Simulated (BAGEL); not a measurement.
# triplet C5H10O at 3 levels

We compute a comparison of 3 runs (UHF/3-21G, ROHF/6-31G*, UHF/6-31G*) of triplet C5H10O. 

Program for the calculation: BAGEL 1.2.2.

1 further run of the same task is left out (set aside as unsound or not needed).

### 1 The molecule

C5H10O: 16 atoms, total charge 0, spin state triplet. SMILES of the parent species: `C1CCOCC1`. The coordinates come from a PBE0-D4/def2-TZVP relaxation. The six-membered ring is boat-like, not the chair, which as a rule lies lower. That shape belongs to the parent species and isn't relaxed for this state.

Bond lengths: C1–C2 1.520 Å, C2–C3 1.531 Å, C3–O4 1.414 Å, O4–C5 1.409 Å, C1–C6 1.531 Å, C5–C6 1.531 Å, C1–H7 1.092 Å, C1–H8 1.094 Å, C2–H9 1.095 Å, C2–H10 1.093 Å, C3–H11 1.093 Å, C3–H12 1.100 Å, C5–H13 1.101 Å, C5–H14 1.091 Å, C6–H15 1.093 Å, C6–H16 1.095 Å. Some angles: C1–C2–C3 109.3°, C2–C1–C6 109.5°, C2–C3–O4 112.5°, C3–O4–C5 111.8°, O4–C5–C6 110.8°, C1–C6–C5 109.8°, C1–C2–H9 109.3°, C1–C2–H10 111.6°, C3–C2–H9 110.5°, C3–C2–H10 109.6°.

### 2 A single-point energy at UHF/3-21G (density fitting with cc-pvqz-jkfit) (run 1)

job.json

```json
{ "bagel" : [

{
  "title" : "molecule",
  "basis" : "3-21g",
  "df_basis" : "cc-pvqz-jkfit",
  "angstrom" : "true",
  "geometry" : [
    { "atom" : "C", "xyz" : [      -0.368040,       0.094410,       1.205630 ] },
    { "atom" : "C", "xyz" : [       1.063010,      -0.075870,       0.721210 ] },
    { "atom" : "C", "xyz" : [       1.079210,      -1.014780,      -0.487710 ] },
    { "atom" : "O", "xyz" : [      -0.143140,      -1.002440,      -1.199300 ] },
    { "atom" : "C", "xyz" : [      -0.693320,       0.292580,      -1.269450 ] },
    { "atom" : "C", "xyz" : [      -1.208420,       0.739830,       0.100720 ] },
    { "atom" : "H", "xyz" : [      -0.405940,       0.691790,       2.119350 ] },
    { "atom" : "H", "xyz" : [      -0.779300,      -0.888610,       1.453000 ] },
    { "atom" : "H", "xyz" : [       1.472290,       0.903560,       0.451740 ] },
    { "atom" : "H", "xyz" : [       1.708990,      -0.477900,       1.505570 ] },
    { "atom" : "H", "xyz" : [       1.218970,      -2.050130,      -0.166680 ] },
    { "atom" : "H", "xyz" : [       1.907320,      -0.757910,      -1.165140 ] },
    { "atom" : "H", "xyz" : [       0.060340,       0.998310,      -1.650600 ] },
    { "atom" : "H", "xyz" : [      -1.497970,       0.250780,      -2.005510 ] },
    { "atom" : "H", "xyz" : [      -2.259240,       0.464940,       0.220880 ] },
    { "atom" : "H", "xyz" : [      -1.154750,       1.831440,       0.166280 ] }
  ]
},

{ "title" : "uhf", "nopen" : 2 },

{ "title" : "print", "file" : "orbitals.molden", "orbitals" : "true" }

]}
```

Run with:

```sh
$ BAGEL_NUM_THREADS=1 BAGEL job.json > job.out
```

Output:

```text
* using 1 threads per process

  ===============================================================
  ===============================================================

  *** Geometry ***

  { "atom" : "C", "xyz" : [     -0.695495,      0.178409,      2.278311 ] },
  { "atom" : "C", "xyz" : [      2.008798,     -0.143374,      1.362889 ] },
  { "atom" : "C", "xyz" : [      2.039411,     -1.917656,     -0.921638 ] },
  { "atom" : "O", "xyz" : [     -0.270495,     -1.894337,     -2.266349 ] },
  { "atom" : "C", "xyz" : [     -1.310185,      0.552896,     -2.398913 ] },
  { "atom" : "C", "xyz" : [     -2.283583,      1.398076,      0.190333 ] },
[... 8 lines of this table left out ...]
  { "atom" : "H", "xyz" : [     -4.269345,      0.878609,      0.417403 ] },
  { "atom" : "H", "xyz" : [     -2.182161,      3.460920,      0.314224 ] },

  Number of auxiliary basis functions:     1146

  Since a DF basis is specified, we compute 2- and 3-index integrals:
    o Being stored without compression. Storage requirement is 0.050 GB

  Number of basis functions:       74
  Number of electrons      :       48

    * METHOD: MOLECULE                             2.92

  *** Open-shell HF ***

  === Nuclear Repulsion ===
   261.8823419978

      * DIIS with orbital gradients will be used.

  === UHF iteration (3-21g) ===
      0       -268.02013087          0.02796453           0.73
      1       -268.12873990          0.01438799           0.72
      2       -268.15966576          0.00875668           0.72
      3       -268.17658363          0.00385494           0.72
      4       -268.18868907          0.00226725           0.73
      5       -268.19470470          0.00106324           0.73
[... 21 lines of this table left out ...]
     27       -268.19840092          0.00000002           0.73
     28       -268.19840092          0.00000001           0.73
    * SCF iteration converged.

    * S^2 (UHF) is 2.0103

    * Permanent dipole moment:
           (    0.014158,    -0.210286,     0.150827) a.u.

    * METHOD: UHF                                 21.86

    * METHOD: PRINT                                0.03

  ===============================================================
```

It took 25 s on 1 thread of Arm Neoverse N1, shared host; peak memory 0.23 GiB.

### 3 The energy at ROHF/6-31G(d) (density fitting with cc-pvqz-jkfit, spherical functions) (run 2)

hf.json

```json
{ "bagel" : [

{
  "title" : "molecule",
  "basis" : "6-31gs.json",
  "df_basis" : "cc-pvqz-jkfit",
  "angstrom" : "true",
  "geometry" : [
    { "atom" : "C", "xyz" : [      -0.368040,       0.094410,       1.205630 ] },
    { "atom" : "C", "xyz" : [       1.063010,      -0.075870,       0.721210 ] },
    { "atom" : "C", "xyz" : [       1.079210,      -1.014780,      -0.487710 ] },
    { "atom" : "O", "xyz" : [      -0.143140,      -1.002440,      -1.199300 ] },
    { "atom" : "C", "xyz" : [      -0.693320,       0.292580,      -1.269450 ] },
    { "atom" : "C", "xyz" : [      -1.208420,       0.739830,       0.100720 ] },
    { "atom" : "H", "xyz" : [      -0.405940,       0.691790,       2.119350 ] },
    { "atom" : "H", "xyz" : [      -0.779300,      -0.888610,       1.453000 ] },
    { "atom" : "H", "xyz" : [       1.472290,       0.903560,       0.451740 ] },
    { "atom" : "H", "xyz" : [       1.708990,      -0.477900,       1.505570 ] },
    { "atom" : "H", "xyz" : [       1.218970,      -2.050130,      -0.166680 ] },
    { "atom" : "H", "xyz" : [       1.907320,      -0.757910,      -1.165140 ] },
    { "atom" : "H", "xyz" : [       0.060340,       0.998310,      -1.650600 ] },
    { "atom" : "H", "xyz" : [      -1.497970,       0.250780,      -2.005510 ] },
    { "atom" : "H", "xyz" : [      -2.259240,       0.464940,       0.220880 ] },
    { "atom" : "H", "xyz" : [      -1.154750,       1.831440,       0.166280 ] }
  ]
},

{
  "title" : "rohf",
  "nopen" : 2
},

{
  "title" : "print",
  "file" : "orbitals.molden",
  "orbitals" : "true"
}

]}
```

The basis set 6-31G* is read from a file made from the Basis Set Exchange's data (not shown).

Run with:

```sh
$ BAGEL_NUM_THREADS=1 BAGEL hf.json > hf.out
```

Output:

```text
* using 1 threads per process

  ===============================================================
  ===============================================================

  *** Geometry ***

  { "atom" : "C", "xyz" : [     -0.695495,      0.178409,      2.278311 ] },
  { "atom" : "C", "xyz" : [      2.008798,     -0.143374,      1.362889 ] },
  { "atom" : "C", "xyz" : [      2.039411,     -1.917656,     -0.921638 ] },
  { "atom" : "O", "xyz" : [     -0.270495,     -1.894337,     -2.266349 ] },
  { "atom" : "C", "xyz" : [     -1.310185,      0.552896,     -2.398913 ] },
  { "atom" : "C", "xyz" : [     -2.283583,      1.398076,      0.190333 ] },
[... 8 lines of this table left out ...]
  { "atom" : "H", "xyz" : [     -4.269345,      0.878609,      0.417403 ] },
  { "atom" : "H", "xyz" : [     -2.182161,      3.460920,      0.314224 ] },

  Number of auxiliary basis functions:     1146

  Since a DF basis is specified, we compute 2- and 3-index integrals:
    o Being stored without compression. Storage requirement is 0.099 GB

  Number of basis functions:      104
  Number of electrons      :       48

    * METHOD: MOLECULE                             3.32

  *** Open-shell HF ***

  === Nuclear Repulsion ===
   261.8823419978

      * DIIS with orbital gradients will be used.

  === ROHF iteration (6-31gs.json) ===
      0       -269.40659869          0.02851812           1.09
      1       -269.54414536          0.02154118           1.07
      2       -269.58450713          0.01671720           1.08
      3       -269.65593152          0.00395902           1.06
      4       -269.66860633          0.00246217           1.06
      5       -269.67720842          0.00138175           1.07
[... 27 lines of this table left out ...]
     33       -269.68183562          0.00000002           1.07
     34       -269.68183562          0.00000001           1.07
    * SCF iteration converged.

    * S^2 (ROHF) is 2.0000

    * Permanent dipole moment:
           (    0.062786,     0.014799,     0.212445) a.u.

    * METHOD: ROHF                                38.42

    * METHOD: PRINT                                0.05

  ===============================================================
```

Run time: 42 s. Hardware: 1 thread of Arm Neoverse N1, shared host; peak memory 0.32 GiB.

### 4 The energy at UHF/6-31G(d) (density fitting with cc-pvqz-jkfit, spherical functions) (run 3)

input.json

```json
{ "bagel": [

{
  "title": "molecule",
  "basis": "6-31gs.json",
  "df_basis": "cc-pvqz-jkfit",
  "angstrom": "true",
  "geometry": [
    { "atom": "C", "xyz": [   -0.368040,    0.094410,    1.205630 ] },
    { "atom": "C", "xyz": [    1.063010,   -0.075870,    0.721210 ] },
    { "atom": "C", "xyz": [    1.079210,   -1.014780,   -0.487710 ] },
    { "atom": "O", "xyz": [   -0.143140,   -1.002440,   -1.199300 ] },
    { "atom": "C", "xyz": [   -0.693320,    0.292580,   -1.269450 ] },
    { "atom": "C", "xyz": [   -1.208420,    0.739830,    0.100720 ] },
    { "atom": "H", "xyz": [   -0.405940,    0.691790,    2.119350 ] },
    { "atom": "H", "xyz": [   -0.779300,   -0.888610,    1.453000 ] },
    { "atom": "H", "xyz": [    1.472290,    0.903560,    0.451740 ] },
    { "atom": "H", "xyz": [    1.708990,   -0.477900,    1.505570 ] },
    { "atom": "H", "xyz": [    1.218970,   -2.050130,   -0.166680 ] },
    { "atom": "H", "xyz": [    1.907320,   -0.757910,   -1.165140 ] },
    { "atom": "H", "xyz": [    0.060340,    0.998310,   -1.650600 ] },
    { "atom": "H", "xyz": [   -1.497970,    0.250780,   -2.005510 ] },
    { "atom": "H", "xyz": [   -2.259240,    0.464940,    0.220880 ] },
    { "atom": "H", "xyz": [   -1.154750,    1.831440,    0.166280 ] }
  ]
},
{
  "title": "uhf",
  "nopen": 2
},
{
  "title": "print",
  "file": "orbitals.molden",
  "orbitals": "true"
}

]}
```

The basis set 6-31G* is read from a file made from the Basis Set Exchange's data (not shown).

Run with:

```sh
$ BAGEL_NUM_THREADS=1 BAGEL input.json > input.out
```

Output:

```text
* using 1 threads per process

  ===============================================================
  ===============================================================

  *** Geometry ***

  { "atom" : "C", "xyz" : [     -0.695495,      0.178409,      2.278311 ] },
  { "atom" : "C", "xyz" : [      2.008798,     -0.143374,      1.362889 ] },
  { "atom" : "C", "xyz" : [      2.039411,     -1.917656,     -0.921638 ] },
  { "atom" : "O", "xyz" : [     -0.270495,     -1.894337,     -2.266349 ] },
  { "atom" : "C", "xyz" : [     -1.310185,      0.552896,     -2.398913 ] },
  { "atom" : "C", "xyz" : [     -2.283583,      1.398076,      0.190333 ] },
[... 8 lines of this table left out ...]
  { "atom" : "H", "xyz" : [     -4.269345,      0.878609,      0.417403 ] },
  { "atom" : "H", "xyz" : [     -2.182161,      3.460920,      0.314224 ] },

  Number of auxiliary basis functions:     1146

  Since a DF basis is specified, we compute 2- and 3-index integrals:
    o Being stored without compression. Storage requirement is 0.099 GB

  Number of basis functions:      104
  Number of electrons      :       48

    * METHOD: MOLECULE                             4.01

  *** Open-shell HF ***

  === Nuclear Repulsion ===
   261.8823419978

      * DIIS with orbital gradients will be used.

  === UHF iteration (6-31gs.json) ===
      0       -269.40659869          0.02851812           1.19
      1       -269.55522012          0.02093264           1.17
      2       -269.60307308          0.01553285           1.10
      3       -269.66529273          0.00353915           1.10
      4       -269.67837943          0.00223898           1.31
      5       -269.68632244          0.00116823           1.13
[... 27 lines of this table left out ...]
     33       -269.68926422          0.00000001           1.07
     34       -269.68926422          0.00000001           1.07
    * SCF iteration converged.

    * S^2 (UHF) is 2.0136

    * Permanent dipole moment:
           (    0.057705,    -0.011560,     0.200168) a.u.

    * METHOD: UHF                                 39.18

    * METHOD: PRINT                                0.05

  ===============================================================
```

It took 44 s on 1 thread of Arm Neoverse N1, shared host; peak memory 0.32 GiB.

### 5 Overview of the runs

```csv
run,level,energy (Eh),dipole moment (D),⟨S²⟩,wall time
1,UHF/3-21G (density fitting with cc-pvqz-jkfit),-268.198401,0.66,2.010,25 s
2,"ROHF/6-31G* (density fitting with cc-pvqz-jkfit, spherical functions)",-269.681836,0.56,2.000,42 s
3,"UHF/6-31G* (density fitting with cc-pvqz-jkfit, spherical functions)",-269.689264,0.53,2.014,44 s
```

### 6 What came out

| quantity | value |
| --- | --- |
| run 3: total energy | -269.68926 Eh |
| run 3: dipole moment | 0.53 D |
| run 3: ⟨S²⟩ | 2.014 |

The dipole moment (its size) runs from 0.53 D (UHF/6-31G*) to 0.66 D (UHF/3-21G). All runs together took 1.8 min, the longest 44 s.
